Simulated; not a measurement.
GaS (P6₃/mmc, No. 194) was calculated with PBE0 (plane waves, PAW).

Input file:

Input:
```yaml
crystal:
  lattice:
    - [3.585, 0.0, 0.0]
    - [-1.7925, 3.104701, 0.0]
    - [0.0, 0.0, 15.5]
  atoms:
    - { symbol: Ga, position: [0.333333, 0.666667, 0.17] }
    - { symbol: Ga, position: [0.666667, 0.333333, 0.67] }
    - { symbol: Ga, position: [0.333333, 0.666667, 0.33] }
    - { symbol: Ga, position: [0.666667, 0.333333, 0.83] }
    - { symbol: S, position: [0.333333, 0.666667, 0.6] }
    - { symbol: S, position: [0.666667, 0.333333, 0.1] }
    - { symbol: S, position: [0.333333, 0.666667, 0.9] }
    - { symbol: S, position: [0.666667, 0.333333, 0.4] }
basis:
  ecutwfc: 460
  ecutrho_ratio: 4
  xc_grid: 2
kpoints:
  mp_grid: { grid: [9, 9, 2] }
  band_path: { path: [[0, 0, 0], [0.0, 0.5, 0.0]], npoints: 1 }
hamiltonian:
  xc: pbe0
  dispersion: none
  pseudopotentials: { kind: paw }
scf:
  occupations: { method: fermi_dirac, width: 0.01 }
  convergence: { dr2_threshold: 0.0000000008 }
output:
  forces: true
  stress: true
  eigenvalues: true
  write_bands: true
```

Output (set-up and result lines):

```
WARN the atoms were moved onto the symmetric positions of the space group found under crystal.symmetry.tolerance 1.0e-5 (fractional …
WARN output.stress: scf.exx.energy_threshold = 1e-6 eV is looser than the 8e-8 eV advised for a stress under a hybrid functional (1e-8 eV for each atom of the …
Crystal: 8 atoms, lattice volume = 172.520 Å³
Basis set: ecut = 460 eV, 3895 PW (Γ), exchange–correlation on 54×54×240 points (8 copies of the dense FFT grid, shifted against one another)
Bands: 46, of which v1, the nominal top of the filled ones, is band 38 counted from 1 (37 counted from 0)
Symmetry: 24 space group operations
Space group: P63/mmc (ITA 194), of the structure as read, at distance tolerance 5.6e-5 Å
k-points: 24 of 162
Functional: x = pbe(κ = 0.804, μ = 0.2195149727645171), c = pbe(β = 0.06672455060314922), warm-up for x = 0.75 pbe(κ = 0.804, μ = 0.2195149727645171) + 0.25 exact, c = pbe(β = 0.06672455060314922)
SCF iter   1: F=—  HF=-18745.471893 eV  |F-HF|=—  |Δ(HF+E_count)|=         —  Δρ=1.58e-3  dr2=5.10e-3
SCF iter   2: F=—  HF=-18745.471611 eV  |F-HF|=—  |Δ(HF+E_count)|=   2.81e-4  Δρ=6.74e-4  dr2=2.07e-3
  ...
Crystal: 8 atoms, lattice volume = 172.520 Å³
Initial density: handed on by an earlier stage of this run
Functional: x = 0.75 pbe(κ = 0.804, μ = 0.2195149727645171) + 0.25 exact, c = pbe(β = 0.06672455060314922)
Crystal: 8 atoms, lattice volume = 172.520 Å³
SCF 3 converged in 6 iterations: F = -18750.790225 eV  dr2 = 7.41e-10
Crystal: 8 atoms, lattice volume = 172.520 Å³
SCF iter   2: F=—  HF=-18750.790225 eV  |F-HF|=—  |Δ(HF+E_count)|=  9.68e-10  Δρ=6.74e-7  dr2=8.73e-10
SCF iter   3: F=-18750.790225 eV  HF=-18750.790225 eV  |F-HF|=1.78e-10  |Δ(HF+E_count)|=   2.41e-9  Δρ=2.38e-7  dr2=1.84e-10
SCF 4 converged in 3 iterations: F = -18750.790225 eV  dr2 = 1.84e-10
Free energy (F): -18750.790225 eV
Internal energy: -18750.790225 eV  (E = F + TS)
E sigma→0 (E₀):  -18750.790225 eV
Fermi energy:    6.974018 eV
--- Stress (GPa, compression-positive) ---
        0.212505       0.000000       0.000000
        0.000000       0.212505       0.000000
        0.000000       0.000000      -0.343754
  P = ⅓ Tr σ = 0.0271 GPa (0.271 kbar)
```

The PAW data were made under PBE.

Note: cell and atoms aren't relaxed at this level.

The result took very roughly 7 core-minutes.
